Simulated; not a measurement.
# CH3BS: molecular dynamics

Purpose: to follow the molecule's vibrations and see whether its bonds hold. The start is relaxed first. Runs: 166 steps of 0.25 fs under a Nosé-Hoover thermostat at 500 K; 166 steps of 0.5 fs under a Langevin thermostat at 500 K; 166 steps of 0.5 fs under a Langevin thermostat at 1000 K. SMILES of the start: BC=S.

All numbers below are computed with an electronic-structure code (RKS PBE/def2-SVP).

### Step 1. The system as given

Bond lengths: B1–C2 1.530 Å, C2–S3 1.408 Å, B1–H4 1.128 Å, B1–H5 1.247 Å, C2–H6 1.103 Å. Angles: B1–C2–S3 117.6°, B1–C2–H6 121.8°, S3–C2–H6 120.6°, C2–B1–H4 123.1°, C2–B1–H5 118.0°, H4–B1–H5 118.8°.

Structure file:

```xyz
6

B    -0.5838   -0.2446   -0.4434
C     0.5679    0.2669    0.4236
S     1.4552   -0.6860    0.9583
H    -0.7345   -1.3359   -0.6876
H    -1.3769    0.5931   -0.9173
H     0.7142    1.3424    0.6202
```

### Step 2. Relaxing the start

input.yaml

```yaml
crystal:
  periodic: [false, false, false]
  atoms:
    - { symbol: B, position_ang: [-0.5838, -0.2446, -0.4434] }
    - { symbol: C, position_ang: [0.5679, 0.2669, 0.4236] }
    - { symbol: S, position_ang: [1.4552, -0.686, 0.9583] }
    - { symbol: H, position_ang: [-0.7345, -1.3359, -0.6876] }
    - { symbol: H, position_ang: [-1.3769, 0.5931, -0.9173] }
    - { symbol: H, position_ang: [0.7142, 1.3424, 0.6202] }
basis:
  gaussian: { orbitals: def2-SVP }
hamiltonian:
  xc: pbe
relax:
  f_tol: 0.02
  max_steps: 40
scf:
  lower_state_search: "off"
output:
  orbitals: {}
```

Command:

```sh
$ dft run input.yaml --threads 1 --pin off --max-ram 2048MiB --backend cpu --events-out ev --progress --plain --runs-dir out
```

The program printed, shortened:

```text
Warning: RAYON_NUM_THREADS=1 ignored (pool sized by the plan → 1); use --threads N
[...]
Functional definition: PBE
[...]
691 factors; their error is unknown
[...]
mean field -12581.71638346 eV, -462.3695488984 hartree, gradient 1.4e-6 eV, S^2 0.000000; 0 other end points of the search recorded, 0 dependent functions left out
[...]
reference -12581.71640903 eV, -462.3695498381 hartree; 15, 15 occupied and 46, 46 virtual orbitals, 691 factors
relax step   1: F+E_penalty+E_count = -12581.71638346 eV  Δ(F+E_penalty+E_count) = +0.000e0 eV  max|allowed force component| = 1.152e1 eV/Å  Δτ_max = 0.0000 Å  (16 SCF iters, accepted)
[...]
relax step   5: F+E_penalty+E_count = -12583.47530091 eV  Δ(F+E_penalty+E_count) = +1.031e-1 eV  max|allowed force component| = 1.534e0 eV/Å  Δτ_max = 0.1951 Å  (23 SCF iters, rejected (line search))
[...]
relax step   9: F+E_penalty+E_count = -12583.81792461 eV  Δ(F+E_penalty+E_count) = -1.019e-1 eV  max|allowed force component| = 6.271e-1 eV/Å  Δτ_max = 0.1983 Å  (25 SCF iters, accepted)
[...]
relax step  13: F+E_penalty+E_count = -12584.06933248 eV  Δ(F+E_penalty+E_count) = -2.148e-2 eV  max|allowed force component| = 3.019e-1 eV/Å  Δτ_max = 0.0536 Å  (19 SCF iters, accepted)
[...]
relax step  16: F+E_penalty+E_count = -12584.07618749 eV  Δ(F+E_penalty+E_count) = -3.516e-4 eV  max|allowed force component| = 2.047e-2 eV/Å  Δτ_max = 0.0068 Å  (21 SCF iters, accepted)
[...]
relax step  17: F+E_penalty+E_count = -12584.07620128 eV  Δ(F+E_penalty+E_count) = -1.379e-5 eV  max|allowed force component| = 3.067e-3 eV/Å  Δτ_max = 0.0012 Å  (14 SCF iters, accepted)
Total energy: -12584.07622830 eV, -462.4562715970 hartree
Atom 0 at    -0.562039    -0.255406    -0.376066 Å, force     0.003004     0.003067     0.001018 eV/Å
Atom 1 at     0.649961     0.484369     0.196596 Å, force    -0.000516    -0.001585     0.000871 eV/Å
Atom 2 at     0.709937    -0.665571     1.374454 Å, force     0.000043    -0.000104    -0.000056 eV/Å
Atom 3 at    -0.401700    -1.072493    -1.266038 Å, force    -0.000958     0.000043     0.000224 eV/Å
Atom 4 at    -1.685070     0.096575    -0.059331 Å, force    -0.000317    -0.000992    -0.000937 eV/Å
Atom 5 at     1.331011     1.348426     0.084185 Å, force    -0.001256    -0.000429    -0.001118 eV/Å
Dipole moment:     0.273160     0.229665     0.068094 e Å
Checks for a lower state left out: stability, starts, cluster_reference, orbital_swaps, neighbouring_geometries, increment
```

Wall time 11 s (1 thread of Intel Xeon 6975P-C (Granite Rapids), shared host); peak memory 0.13 GiB.

The steps of the relaxation:

| step | energy from step 1 (eV) | largest force component (eV/Å) |
| --- | --- | --- |
| 1 | 0.0000 | 11.5181 |
| 2 | -1.4847 | 4.2408 |
| 3 | -1.8081 | 1.4931 |
| 4 | -1.8620 | 0.8418 |
| 5x | -1.7589 | 1.5340 |
| 6 | -1.9017 | 0.7159 |
| 7 | -1.9402 | 0.6223 |
| 8 | -1.9996 | 0.4168 |
| 9 | -2.1015 | 0.6271 |
| 10 | -2.1971 | 0.7873 |
| 11 | -2.2374 | 1.0235 |
| 12 | -2.3315 | 0.5672 |
| 13 | -2.3529 | 0.3019 |
| 14 | -2.3548 | 0.3271 |
| 15 | -2.3595 | 0.0624 |
| 16 | -2.3598 | 0.0205 |
| 17 | -2.3598 | 0.0031 |

Step 1 is the start. 1 step was tried and not accepted (marked x).

After: Bond lengths: B1–C2 1.531 Å, B1–S3 2.202 Å, C2–S3 1.647 Å, B1–H4 1.219 Å, B1–H5 1.219 Å, C2–H6 1.106 Å. Angles: B1–C2–S3 87.6°, B1–C2–H6 145.8°, S3–C2–H6 126.6°, C2–B1–S3 48.4°, C2–B1–H4 119.5°, C2–B1–H5 119.5°, S3–B1–H4 112.3°, S3–B1–H5 112.3°, H4–B1–H5 120.3°, B1–S3–C2 44.0°.

Pairs that crossed the distance rule for bonds on the way: came closer B1–S3.

### Step 3. Run 1

166 steps of 0.25 fs under a Nosé-Hoover thermostat at 500 K, from the relaxed start.

input.yaml

```yaml
crystal:
  periodic: [false, false, false]
  atoms:
    - { symbol: B, position_ang: [-0.562039, -0.255406, -0.376066] }
    - { symbol: C, position_ang: [0.649961, 0.484369, 0.196596] }
    - { symbol: S, position_ang: [0.709937, -0.665571, 1.374454] }
    - { symbol: H, position_ang: [-0.4017, -1.072493, -1.266038] }
    - { symbol: H, position_ang: [-1.68507, 0.096575, -0.059331] }
    - { symbol: H, position_ang: [1.331011, 1.348426, 0.084185] }
basis:
  gaussian: { orbitals: def2-SVP }
hamiltonian:
  xc: pbe
md:
  timestep: 0.25
  n_steps: 166
  ensemble: nvt_nose_hoover
  temperature: 500.0
  initial_velocities: maxwell_boltzmann
  seed: 620617
  nose_hoover: { tau: 50.0, chain_length: 3 }
scf:
  lower_state_search: "off"
```

Command:

```sh
$ dft run input.yaml --threads 1 --pin off --max-ram 2048MiB --backend cpu --events-out ev --progress --plain --runs-dir out
```

The program printed, shortened:

```text
Warning: RAYON_NUM_THREADS=1 ignored (pool sized by the plan → 1); use --threads N
[...]
Functional definition: PBE
[...]
691 factors; their error is unknown
[...]
mean field -12584.07621130 eV, -462.4562709722 hartree, gradient 2.7e-6 eV, S^2 0.000000; 0 other end points of the search recorded, 0 dependent functions left out
[...]
reference -12584.07623812 eV, -462.4562719575 hartree; 15, 15 occupied and 46, 46 virtual orbitals, 691 factors
md step     0: t =     0.00 fs  T =   500.0 K  F+E_penalty+E_count = -12584.07621130 eV  E_kin = 0.258520 eV  conserved = -12583.81769131 eV  (16 SCF iters)
[...]
md step    21: t =     5.25 fs  T =   320.0 K  F+E_penalty+E_count = -12583.98284030 eV  E_kin = 0.165454 eV  conserved = -12583.81763356 eV  (21 SCF iters)
[...]
md step    42: t =    10.50 fs  T =   176.8 K  F+E_penalty+E_count = -12583.90774453 eV  E_kin = 0.091396 eV  conserved = -12583.81760351 eV  (21 SCF iters)
[...]
md step    63: t =    15.75 fs  T =   232.6 K  F+E_penalty+E_count = -12583.93424701 eV  E_kin = 0.120254 eV  conserved = -12583.81764792 eV  (21 SCF iters)
[...]
md step    82: t =    20.50 fs  T =   193.1 K  F+E_penalty+E_count = -12583.91021548 eV  E_kin = 0.099857 eV  conserved = -12583.81760543 eV  (21 SCF iters)
md step    83: t =    20.75 fs  T =   194.0 K  F+E_penalty+E_count = -12583.91045543 eV  E_kin = 0.100299 eV  conserved = -12583.81761642 eV  (21 SCF iters)
```

### Step 4. More of the same log: dynamics from the start

The log, continued, shortened:

```text
md step    84: t =    21.00 fs  T =   193.9 K  F+E_penalty+E_count = -12583.91022734 eV  E_kin = 0.100278 eV  conserved = -12583.81762576 eV  (21 SCF iters)
[...]
md step   104: t =    26.00 fs  T =   203.0 K  F+E_penalty+E_count = -12583.91059087 eV  E_kin = 0.104935 eV  conserved = -12583.81761521 eV  (21 SCF iters)
[...]
md step   124: t =    31.00 fs  T =   336.2 K  F+E_penalty+E_count = -12583.97043992 eV  E_kin = 0.173821 eV  conserved = -12583.81757265 eV  (21 SCF iters)
[...]
md step   144: t =    36.00 fs  T =   375.4 K  F+E_penalty+E_count = -12583.97562247 eV  E_kin = 0.194098 eV  conserved = -12583.81754283 eV  (21 SCF iters)
[...]
md step   164: t =    41.00 fs  T =   261.5 K  F+E_penalty+E_count = -12583.90228415 eV  E_kin = 0.135195 eV  conserved = -12583.81749934 eV  (14 SCF iters)
[...]
md step   165: t =    41.25 fs  T =   261.2 K  F+E_penalty+E_count = -12583.90153092 eV  E_kin = 0.135033 eV  conserved = -12583.81750380 eV  (14 SCF iters)
[...]
md step   166: t =    41.50 fs  T =   262.9 K  F+E_penalty+E_count = -12583.90183684 eV  E_kin = 0.135933 eV  conserved = -12583.81751165 eV  (14 SCF iters)
Total energy: -12583.90186389 eV, -462.4498638228 hartree
Atom 0 at    -0.630815    -0.215964    -0.494946 Å, force     0.945054     0.381022    -0.137550 eV/Å
Atom 1 at     0.612491     0.457998     0.182786 Å, force     0.575460    -0.509713     0.550487 eV/Å
Atom 2 at     0.749643    -0.671484     1.431479 Å, force    -0.400968     0.717484    -1.228791 eV/Å
Atom 3 at    -0.510371    -0.890633    -1.538558 Å, force     0.117269     0.128906     0.661255 eV/Å
Atom 4 at    -1.739763     0.073241    -0.117752 Å, force    -0.193930     0.005435     0.165083 eV/Å
Atom 5 at     1.415555     1.269202     0.040863 Å, force    -1.042884    -0.723133    -0.010483 eV/Å
Dipole moment:     0.199266     0.224861    -0.019644 e Å
Checks for a lower state left out: stability, starts, cluster_reference, orbital_swaps, neighbouring_geometries, increment
```

Run time: 73 s. Hardware: 1 thread of Intel Xeon 6975P-C (Granite Rapids), shared host; peak memory 0.096 GiB.

### Step 5. Frames and traces

One step in 12; energies are changes from step 0:

| time (fs) | T (K) | potential energy change (meV/atom) | conserved energy change (meV/atom) |
| --- | --- | --- | --- |
| 0.0 | 500 | 0.0 | 0.00 |
| 3.0 | 381 | 10.3 | 0.02 |
| 6.0 | 284 | 18.7 | 0.01 |
| 9.0 | 169 | 28.7 | 0.02 |
| 12.0 | 175 | 28.3 | 0.02 |
| 15.0 | 218 | 24.8 | 0.01 |
| 18.0 | 201 | 26.7 | 0.02 |
| 21.0 | 194 | 27.7 | 0.01 |
| 24.0 | 132 | 33.4 | 0.03 |
| 27.0 | 242 | 24.5 | 0.01 |
| 30.0 | 289 | 21.3 | 0.03 |
| 33.0 | 412 | 12.0 | 0.01 |
| 36.0 | 375 | 16.8 | 0.02 |
| 39.0 | 330 | 22.2 | 0.02 |
| 41.5 | 263 | 29.1 | 0.03 |

time (fs), T (K) and a bar:
```
      0.0        500 ##############################
      1.8        438 #########################
      3.5        367 ###################
      5.5        309 ##############
      7.2        216 ######
      9.0        169 ###
     10.8        178 ###
     12.8        171 ###
     14.5        203 #####
     16.2        234 ########
     18.0        201 #####
     19.8        189 ####
     21.8        186 ####
     23.5        137 
     25.2        165 ##
     27.0        242 #########
     28.8        261 ##########
     30.8        323 ###############
     32.5        404 ######################
     34.2        396 #####################
     36.0        375 ####################
     38.0        370 ###################
     39.8        294 #############
     41.5        263 ##########
```

### Step 6. Positions and forces

Positions (Å) and forces (eV/Å):

```xyz
6
time_fs=5.2 T=320 dE=0.0934
B    -0.574   -0.262   -0.388    0.083    0.372   -0.297
C     0.641    0.506    0.187    0.053   -1.140    0.522
S     0.721   -0.675    1.384   -0.351    0.766   -0.689
H    -0.480   -1.172   -1.226    0.131    0.393    0.341
H    -1.688    0.262   -0.235    0.284   -0.327    0.257
H     1.314    1.388    0.155   -0.200   -0.065   -0.134
6
time_fs=10.5 T=177 dE=0.1685
B    -0.583   -0.258   -0.405    0.478    1.119    0.236
C     0.631    0.503    0.188    0.175   -1.217    0.506
S     0.729   -0.678    1.389   -0.406    0.893   -0.641
H    -0.524   -1.205   -1.127    0.237   -0.370   -0.369
H    -1.638    0.353   -0.345   -0.209   -0.208    0.420
H     1.262    1.424    0.188   -0.275   -0.218   -0.152
6
time_fs=15.5 T=229 dE=0.1435
B    -0.582   -0.234   -0.419    0.221   -0.215   -0.408
C     0.625    0.474    0.199   -0.041   -0.699    0.025
S     0.733   -0.674    1.388   -0.211    0.357    0.040
H    -0.515   -1.275   -1.086    0.051    0.548    0.114
H    -1.629    0.386   -0.353   -0.235   -0.195    0.293
H     1.161    1.432    0.186    0.214    0.204   -0.063
6
time_fs=20.8 T=194 dE=0.1658
B    -0.578   -0.210   -0.442   -0.751   -0.143    0.045
C     0.619    0.434    0.210    0.436    1.631   -0.701
S     0.737   -0.668    1.389    0.055   -0.568    0.972
H    -0.490   -1.250   -1.041   -0.049   -0.056   -0.412
H    -1.665    0.367   -0.290    0.245   -0.289    0.026
H     1.093    1.453    0.170    0.064   -0.575    0.070
6
time_fs=26.0 T=203 dE=0.1656
B    -0.588   -0.191   -0.464   -0.117   -0.849    0.163
C     0.619    0.419    0.208   -0.225    0.871   -0.662
S     0.740   -0.666    1.397    0.100   -0.720    0.901
H    -0.475   -1.219   -1.090   -0.091    0.050   -0.383
H    -1.667    0.284   -0.213   -0.328    0.135   -0.037
H     1.075    1.405    0.165    0.661    0.513    0.018
6
time_fs=31.0 T=336 dE=0.1058
B    -0.604   -0.190   -0.483   -0.215   -0.884    0.147
C     0.617    0.427    0.193    0.472    1.341    0.135
S     0.745   -0.669    1.411   -0.083   -0.091   -0.088
H    -0.483   -1.175   -1.227   -0.093    0.548    0.125
H    -1.717    0.220   -0.150    0.214   -0.029   -0.214
H     1.180    1.418    0.164   -0.296   -0.886   -0.106
6
time_fs=36.2 T=377 dE=0.1004
B    -0.623   -0.207   -0.496    0.526    0.506    0.857
C     0.620    0.454    0.180   -0.841   -1.637    0.822
S     0.748   -0.672    1.425   -0.342    0.651   -1.123
H    -0.509   -1.023   -1.370    0.126   -0.256   -0.237
H    -1.733    0.148   -0.130    0.067    0.002   -0.044
H     1.282    1.308    0.133    0.464    0.733   -0.274
6
time_fs=41.5 T=263 dE=0.1744
B    -0.631   -0.216   -0.495    0.945    0.381   -0.138
C     0.613    0.458    0.183    0.576   -0.510    0.550
S     0.750   -0.671    1.431   -0.401    0.718   -1.229
H    -0.510   -0.891   -1.539    0.117    0.129    0.661
H    -1.740    0.073   -0.118   -0.194    0.005    0.165
H     1.416    1.269    0.041   -1.043   -0.723   -0.011
```

On run 1: Against a set 500 K the second half averages 285 K, going from 194 to 263 K over that half; 23 meV/atom has gone into potential energy, and a thermostat that acts over some 50 fs has not made it up in 42 fs. The conserved energy strays from its start by at most 0.03 meV/atom, 0.1 % of the mean kinetic energy, which is good for a step of 0.25 fs. The bonding pattern survives the run.

### Step 7. Run 2

166 steps of 0.5 fs under a Langevin thermostat at 500 K, from the relaxed start.

Changes to input.yaml since step 3:

```diff
@@ -14,9 +14,9 @@
 md:
-  timestep: 0.25
+  timestep: 0.5
   n_steps: 166
-  ensemble: nvt_nose_hoover
+  ensemble: nvt_langevin
   temperature: 500.0
   initial_velocities: maxwell_boltzmann
-  seed: 620617
-  nose_hoover: { tau: 50.0, chain_length: 3 }
+  seed: 619096
+  friction: 0.05
 scf:
```

Command:

```sh
$ dft run input.yaml --threads 1 --pin off --max-ram 2048MiB --backend cpu --events-out ev --progress --plain --runs-dir out
```

The program printed, shortened:

```text
Warning: RAYON_NUM_THREADS=1 ignored (pool sized by the plan → 1); use --threads N
[...]
Functional definition: PBE
[...]
691 factors; their error is unknown
[...]
mean field -12584.07621130 eV, -462.4562709722 hartree, gradient 2.7e-6 eV, S^2 0.000000; 0 other end points of the search recorded, 0 dependent functions left out
[...]
reference -12584.07623812 eV, -462.4562719575 hartree; 15, 15 occupied and 46, 46 virtual orbitals, 691 factors
md step     0: t =     0.00 fs  T =   416.7 K  F+E_penalty+E_count = -12584.07621130 eV  E_kin = 0.323150 eV  (16 SCF iters)
[...]
md step    20: t =    10.00 fs  T =   437.1 K  F+E_penalty+E_count = -12583.84566894 eV  E_kin = 0.338965 eV  (21 SCF iters)
[...]
md step    40: t =    20.00 fs  T =   390.6 K  F+E_penalty+E_count = -12583.64255554 eV  E_kin = 0.302904 eV  (22 SCF iters)
[...]
md step    60: t =    30.00 fs  T =   626.2 K  F+E_penalty+E_count = -12583.85077260 eV  E_kin = 0.485680 eV  (22 SCF iters)
[...]
md step    80: t =    40.00 fs  T =   366.0 K  F+E_penalty+E_count = -12583.74664379 eV  E_kin = 0.283880 eV  (21 SCF iters)
md step    81: t =    40.50 fs  T =   292.2 K  F+E_penalty+E_count = -12583.72797923 eV  E_kin = 0.226587 eV  (21 SCF iters)
md step    82: t =    41.00 fs  T =   255.5 K  F+E_penalty+E_count = -12583.71169843 eV  E_kin = 0.198177 eV  (20 SCF iters)
```

### Step 8. The log goes on: dynamics from the start

The log, continued, shortened:

```text
md step    83: t =    41.50 fs  T =   224.3 K  F+E_penalty+E_count = -12583.70958396 eV  E_kin = 0.173997 eV  (21 SCF iters)
[...]
md step   104: t =    52.00 fs  T =   297.1 K  F+E_penalty+E_count = -12583.77158507 eV  E_kin = 0.230450 eV  (21 SCF iters)
[...]
md step   125: t =    62.50 fs  T =   397.6 K  F+E_penalty+E_count = -12583.92224173 eV  E_kin = 0.308358 eV  (22 SCF iters)
[...]
md step   146: t =    73.00 fs  T =   337.1 K  F+E_penalty+E_count = -12583.84699240 eV  E_kin = 0.261409 eV  (21 SCF iters)
[...]
md step   165: t =    82.50 fs  T =   453.0 K  F+E_penalty+E_count = -12583.94325443 eV  E_kin = 0.351346 eV  (21 SCF iters)
[...]
md step   166: t =    83.00 fs  T =   451.5 K  F+E_penalty+E_count = -12583.92402611 eV  E_kin = 0.350179 eV  (21 SCF iters)
Total energy: -12583.92405283 eV, -462.4506792514 hartree
Atom 0 at    -0.535515    -0.123134    -0.722214 Å, force    -0.077996     0.164592     1.175514 eV/Å
Atom 1 at     0.682080     0.558923    -0.003569 Å, force    -0.979701    -0.389693     0.328172 eV/Å
Atom 2 at     0.637125    -0.680530     1.107215 Å, force     0.277274     0.601170    -0.528327 eV/Å
Atom 3 at    -0.199227    -0.915381    -1.586087 Å, force    -0.448664     0.075148    -0.176292 eV/Å
Atom 4 at    -1.717096     0.145054    -0.291218 Å, force     1.128871    -0.188974    -0.827421 eV/Å
Atom 5 at     1.306963     1.477500     0.009611 Å, force     0.100216    -0.262244     0.028353 eV/Å
Dipole moment:     0.250475     0.233676     0.076729 e Å
Checks for a lower state left out: stability, starts, cluster_reference, orbital_swaps, neighbouring_geometries, increment
```

Run time: 76 s. Hardware: 1 thread of Intel Xeon 6975P-C (Granite Rapids), shared host; peak memory 0.095 GiB.

### Step 9. Frames and traces

One step in 12; energies are changes from step 0:

| time (fs) | T (K) | potential energy change (meV/atom) |
| --- | --- | --- |
| 0.0 | 417 | 0.0 |
| 6.0 | 427 | 25.7 |
| 12.0 | 540 | 38.3 |
| 18.0 | 379 | 60.7 |
| 24.0 | 614 | 65.9 |
| 30.0 | 626 | 37.6 |
| 36.0 | 485 | 56.1 |
| 42.0 | 244 | 58.6 |
| 48.0 | 320 | 56.2 |
| 54.0 | 482 | 33.8 |
| 60.0 | 423 | 17.3 |
| 66.0 | 526 | 14.1 |
| 72.0 | 352 | 38.3 |
| 78.0 | 626 | 12.7 |
| 83.0 | 452 | 25.4 |

time (fs), T (K) and a bar:
```
      0.0        417 ###############
      3.5        334 ##########
      7.0        385 #############
     11.0        502 ####################
     14.5        506 ####################
     18.0        379 #############
     21.5        452 #################
     25.5        481 ###################
     29.0        679 ##############################
     32.5        412 ###############
     36.0        485 ###################
     39.5        417 ###############
     43.5        191 ##
     47.0        157 
     50.5        249 #####
     54.0        482 ###################
     57.5        374 ############
     61.5        475 ##################
     65.0        479 ###################
     68.5        469 ##################
     72.0        352 ###########
     76.0        468 ##################
     79.5        481 ###################
     83.0        452 #################
```

(Part 1 of 2 ends here.)
